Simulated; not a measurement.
## How the Born effective charge (magnitude) of zinc-blende BAs moves with the method

No measured value is used here.

Q: Put these levels in order of the Born effective charge (magnitude) that they give for zinc-blende BAs, smallest first: PBE, PBE-D3(BJ), PBEsol.

A: PBE (0.44 e), PBEsol (0.49 e), PBE-D3(BJ) (0.53 e)

Unless a cell is named, each level is at its own relaxed cell (PBE 13.90, PBEsol 13.55, PBE-D3(BJ) 13.52 Å³/atom).

Each level is taken at its own relaxed cell. The program's density-functional and Hartree–Fock values are scalar-relativistic unless marked +SOC, with PAW data made under PBE.
